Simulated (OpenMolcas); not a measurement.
# CH (SMILES [CH]): levels of theory compared

Wanted: a comparison of 3 runs (U-r2SCAN/6-31G**, UB3LYP/6-31G**, UPBE0/6-31G**) of CH. 

Program for the calculation: OpenMolcas 26.06.

## (1) Starting point

The species is CH (2 atoms), meant as a doublet with charge 0. As SMILES, `[CH]`. The C1–H2 distance was set to 1.684 Å, away from the relaxed value.

## (2) A single-point energy at U-r2SCAN/6-31G(d,p) (spherical functions) (run 1)

Input file job.input:

```
* CH Kohn-Sham DFT

&GATEWAY
  BASLIB=$CurrDir
  COORD
  2
  angstrom
  C        0.000000       0.000000      -0.565300
  H        0.000000       0.000000       1.118400
  BASIS=6-31Gss
  GROUP=NoSym

&SEWARD
  GRIDINPUT
  Grid=UltraFine
  End of Grid

&SCF
  UHF
  SPIN=2
  KSDFT=2
  1.0 MGGA_X_R2SCAN
  1.0 MGGA_C_R2SCAN
  THRESHOLDS=1e-10 1e-07 1e-07 1e-05
  PRORBITALS=1 1
```

The basis set 6-31G** is read from a file made from the Basis Set Exchange's data (not shown).

Run with:

```console
$ export MOLCAS_MEM=1860
$ pymolcas job.input > job.log
```

Standard output:

```text
--- Start Module: gateway ---
[...]
--- Stop Module: gateway /rc=_RC_ALL_IS_WELL_ ---
--- Start Module: seward ---
[...]
      Basis functions           19
--- Stop Module: seward /rc=_RC_ALL_IS_WELL_ ---
--- Start Module: scf ---
[...]
       Convergence after  33 Iterations
[...]
::    Total KS-DFT energy                             -38.3858176569
[...]
      Total spin, S                                     0.5155251171
[...]
      Total electronic charge=    7.000000
      Total            charge=   -0.000000
[...]
      Dipole Moment (debye):
      Origin of the operator (angstrom)=    0.0000    0.0000   -0.4348
                   X=  2.1158E-12               Y= -2.3496E-12               Z=  1.7871E-01           Total=  1.7871E-01
      Quadrupole Moment (debye*angstrom):
[...]
--- Stop Module: scf /rc=_RC_ALL_IS_WELL_ ---
[...]
```

Wall time 11 s (1 thread of Arm Neoverse V1, shared host); peak memory 0.37 GiB.

## (3) The energy at UB3LYP/6-31G(d,p) (spherical functions) (run 2)

Input file job.inp:

```
* CH Kohn-Sham DFT
&GATEWAY
BasLib
$CurrDir
Coord
2
angstrom
C        0.000000       0.000000      -0.565300
H        0.000000       0.000000       1.118400
Basis
6-31Gss
Group
NoSym
&SEWARD
GridInput
Grid=UltraFine
End of Grid
&SCF
UHF
Spin
2
KSDFT
B3LYP
Thresholds
1e-10 1e-07 1e-07 1e-05
PrOrbitals
1 1
```

The basis set 6-31G** is read from a file made from the Basis Set Exchange's data (not shown).

Run with:

```console
$ export MOLCAS_MEM=1860
$ pymolcas job.inp > job.log
```

Standard output:

```text
--- Start Module: gateway ---
[...]
--- Stop Module: gateway /rc=_RC_ALL_IS_WELL_ ---
--- Start Module: seward ---
[...]
      Basis functions           19
--- Stop Module: seward /rc=_RC_ALL_IS_WELL_ ---
--- Start Module: scf ---
[...]
       Convergence after  12 Iterations
[...]
::    Total KS-DFT energy                             -38.4186832280
[...]
      Total spin, S                                     0.5061340869
[...]
      Total electronic charge=    7.000000
      Total            charge=   -0.000000
[...]
      Dipole Moment (debye):
      Origin of the operator (angstrom)=    0.0000    0.0000   -0.4348
                   X=  3.5597E-16               Y=  4.3101E-16               Z=  1.8549E-01           Total=  1.8549E-01
      Quadrupole Moment (debye*angstrom):
[...]
--- Stop Module: scf /rc=_RC_ALL_IS_WELL_ ---
[...]
```

Run time: 4.5 s. Hardware: 1 thread of Arm Neoverse V1, shared host; peak memory 0.37 GiB.

## (4) A single-point energy at UPBE0/6-31G(d,p) (spherical functions) (run 3)

Input file job.inp:

```
* CH Kohn-Sham DFT
&GATEWAY
BasLib = $CurrDir
Coord
2
angstrom
C        0.000000       0.000000      -0.565300
H        0.000000       0.000000       1.118400
Basis = 6-31Gss
Group = NoSym
&SEWARD
GridInput
Grid=UltraFine
End of Grid
&SCF
UHF
Spin = 2
KSDFT = PBE0
Thresholds = 1e-10 1e-07 1e-07 1e-05
PrOrbitals = 1 1
```

The basis set 6-31G** is read from a file made from the Basis Set Exchange's data (not shown).

Run with:

```console
$ export MOLCAS_MEM=1860
$ pymolcas job.inp > job.log
```

Standard output:

```text
--- Start Module: gateway ---
[...]
--- Stop Module: gateway /rc=_RC_ALL_IS_WELL_ ---
--- Start Module: seward ---
[...]
      Basis functions           19
--- Stop Module: seward /rc=_RC_ALL_IS_WELL_ ---
--- Start Module: scf ---
[...]
       Convergence after  12 Iterations
[...]
::    Total KS-DFT energy                             -38.3593614916
[...]
      Total spin, S                                     0.5070903636
[...]
      Total electronic charge=    7.000000
      Total            charge=   -0.000000
[...]
      Dipole Moment (debye):
      Origin of the operator (angstrom)=    0.0000    0.0000   -0.4348
                   X=  6.0984E-16               Y= -4.6791E-16               Z=  2.3386E-01           Total=  2.3386E-01
      Quadrupole Moment (debye*angstrom):
[...]
--- Stop Module: scf /rc=_RC_ALL_IS_WELL_ ---
[...]
```

Run time: 3.9 s. Hardware: 1 thread of Arm Neoverse V1, shared host; peak memory 0.37 GiB.

## (5) Overview of the runs

| run | level | energy (Eh) | dipole moment (D) | HOMO energy (eV) | LUMO energy (eV) | wall time |
| --- | --- | --- | --- | --- | --- | --- |
| 1 | U-r2SCAN/6-31G** (spherical functions) | -38.385818 | 0.18 | -6.43 | -4.88 | 11 s |
| 2 | UB3LYP/6-31G** (spherical functions) | -38.418683 | 0.19 | -7.19 | -4.01 | 4.5 s |
| 3 | UPBE0/6-31G** (spherical functions) | -38.359361 | 0.23 | -7.53 | -3.79 | 3.9 s |

## (6) Results

```
                                 quantity         value
                      run 3: total energy  -38.35936 Eh
                     run 3: dipole moment        0.23 D
run 3: HOMO energy (highest over α and β)      -7.53 eV
 run 3: LUMO energy (lowest over α and β)      -3.79 eV
                              run 3: ⟨S²⟩         0.764
```

In words: The dipole moment (its size) runs from 0.18 D (U-r2SCAN/6-31G**) to 0.23 D (UPBE0/6-31G**). Totals of different functionals can't be ranked against each other. All runs together took 20 s, the longest 11 s.
